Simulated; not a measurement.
Input file:

```yaml
crystal:
  periodic: [false, false, false]
  atoms:
    - {symbol: Cl, position_ang: [0.000000, -0.050198, 2.268231]}
    - {symbol: B, position_ang: [0.000000, 0.843198, 0.793349]}
    - {symbol: Ge, position_ang: [0.000000, -0.110597, -1.190252]}
    - {symbol: H, position_ang: [0.000000, 0.692156, -2.512636]}
basis:
  gaussian: {orbitals: cc-pVDZ}
magnetization: {spin_polarized: false, initial_magnetization: 3}
correlation: {method: bccd_t, electrons: outside_noble_gas}
accuracy: high
```

```sh
$ dft run in.yaml --threads 1 --pin off --events-out ev --progress --plain --max-ram 2393MiB
```

Roughly how long does this take on 1 thread of Arm Neoverse V1, shared host, and how much host memory?

12 s wall and 0.31 GiB.

```
1357 factors; integrals over basis functions are off by at most 4.4e-9 eV
mean field evaluation 1: about -69659.9104 eV, gradient 1.2e1 eV
mean field evaluation 2: about -69659.9481 eV, gradient 1.2e1 eV
mean field evaluation 4: about -69661.5656 eV, gradient 2.2e0 eV
mean field evaluation 8: about -69661.6356 eV, gradient 3.1e-1 eV
mean field evaluation 16: about -69661.6369 eV, gradient 3.6e-8 eV
mean field evaluation 32: about -69659.8028 eV, gradient 1.3e-1 eV
mean field evaluation 64: about -69659.8009 eV, gradient 2.3e-1 eV
mean field -69661.63692682 eV, -2560.0179387070 hartree, gradient 3.6e-8 eV, S^2 3.750000; 1 other end points of the search recorded, 0 dependent functions left out
mean field evaluation 96: about -69661.5881 eV, gradient 2.2e0 eV
determinant -69661.63692682 eV, -2560.0179387070 hartree, with singles and doubles -69669.54666497 eV, -2560.3086162227 hartree
determinant -69659.80366924 eV, -2559.9505677337 hartree, with singles and doubles -69667.93427695 eV, -2560.2493620561 hartree
20 core orbitals not correlated: weight in the atoms' cores, before any rotation towards them, 1.000 or more for the frozen orbitals, at most 0.000 for the correlated occupied ones
reference -69661.63692682 eV, -2560.0179387070 hartree; 9, 6 occupied and 35, 38 virtual orbitals, 1357 factors
second order -6.87007371 eV of doubles, -0.05223446 eV of singles
cycle   1  -7.89447457 eV  change    1.5e-2 eV  update   1.2e-2
cycle   2  -7.89221394 eV  change    2.3e-3 eV  update   3.4e-3
...
cycle  14  -7.89104834 eV  change   -1.2e-7 eV  update   2.9e-7
cycle  15  -7.89104833 eV  change    7.6e-9 eV  update   1.4e-7
cycle  16  -7.89104837 eV  change   -3.8e-8 eV  update   6.1e-8
cycle  17  -7.89104835 eV  change    1.6e-8 eV  update   3.4e-8
cycle  18  -7.89104830 eV  change    5.3e-8 eV  update   8.1e-8
cycle  19  -7.89104830 eV  change   -4.1e-9 eV  update   2.7e-8
cycle  20  -7.89104831 eV  change   -4.9e-9 eV  update   9.9e-9
cycle  21  -7.89104831 eV  change  -7.0e-10 eV  update   4.8e-9
cycle  22  -7.89104831 eV  change   2.4e-11 eV  update   2.0e-9
cycle  23  -7.89104831 eV  change   3.8e-10 eV  update  8.1e-10
perturbative correction -0.27534233 eV, -0.0101186441 hartree
Total energy: -69669.80331745 eV, -2560.3180480276 hartree
```
